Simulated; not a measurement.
Write a Python script for the DFT code, driven from Python that makes a rigid torsion scan of C3H5S, SMILES S[C]1CC1. Use (for the species named): r2SCAN, def2-SVP basis, multiplicity 2.

```xyz
9

S     1.8190   -0.4225   -1.0333
C     0.0088   -0.1280   -1.0512
C    -0.6767   -0.6377    0.2092
C    -0.4331    0.8484    0.0303
H     2.0382   -0.2917    0.3518
H    -0.0317   -1.1199    0.9737
H    -1.7352   -0.9359    0.0585
H    -1.3488    1.4213   -0.2254
H     0.3594    1.2661    0.6864
```

Script `torsion.py`:
```python
'''Energy of C3H5S as one group turns about a bond.'''

import logging
import sys

import dft as az
from ase import Atoms

logging.basicConfig(stream=sys.stdout, format='%(name)s: %(message)s')
log = logging.getLogger('calc')
log.setLevel(logging.INFO)

atoms = Atoms(['S', 'C', 'C', 'C', 'H', 'H', 'H', 'H', 'H'], positions=[
    (1.819, -0.4225, -1.0333),
    (0.0088, -0.128, -1.0512),
    (-0.6767, -0.6377, 0.2092),
    (-0.4331, 0.8484, 0.0303),
    (2.0382, -0.2917, 0.3518),
    (-0.0317, -1.1199, 0.9737),
    (-1.7352, -0.9359, 0.0585),
    (-1.3488, 1.4213, -0.2254),
    (0.3594, 1.2661, 0.6864),
])

# start the scan from a relaxed geometry
first = (
    az.Crystal.molecule_from_ase(atoms).calculation()
    .basis(gaussian='def2-SVP')  # atom-centred Gaussian functions
    .functional('r2scan')
    .spin('collinear', total=1)  # two spin channels
    .relax(force_tolerance=0.02, max_steps=80)
)
atoms.positions = first.run(threads=1, pin='off').report['positions_ang']

start = atoms.get_dihedral(2, 1, 0, 4)
energies = {}
for turn in range(0, 360, 40):
    turned = atoms.copy()
    turned.set_dihedral(2, 1, 0, 4, start + turn, indices=[0, 4])
    calc = (
        az.Crystal.molecule_from_ase(turned).calculation()
        .basis(gaussian='def2-SVP')  # the orbital basis, by name
        .functional('r2scan')
        .spin('collinear', total=1)  # two spin channels
    )
    energies[round((start + turn) % 360)] = calc.run(threads=1, pin='off').report['free_energy_ev']
floor = min(energies.values())
log.info('dihedral C2-C1-S0-H4 (deg)   E - E(min) (kcal/mol)')
for angle, e in sorted(energies.items()):
    log.info(f'{angle:8d} {23.060548 * (e - floor):14.3f}  ' + '#' * int(30 * (e - floor) / max(max(energies.values()) - floor, 1e-9)))
```

```console
$ python torsion.py
calc: dihedral C2-C1-S0-H4 (deg)   E - E(min) (kcal/mol)
calc:       13          2.791  ##########
calc:       53          0.705  ##
calc:       93          3.599  ##############
calc:      133          7.514  #############################
calc:      173          3.117  ############
calc:      213          0.000
calc:      253          2.441  #########
calc:      293          7.556  #############################
calc:      333          7.644  ##############################
```

Notes:
- The scan is rigid and the energies are electronic, in a modest basis. With rigid groups the curve can differ much from the relaxed path, the start wasn't checked as a minimum of this torsion, and equivalent turns needn't return to the same energy.
- The run takes the species as open-shell (spin multiplicity 2), which needn't be its ground state.
- The whole script took 4 min on 1 thread of Arm Neoverse V1 (shared host), peak memory 0.26 GiB.
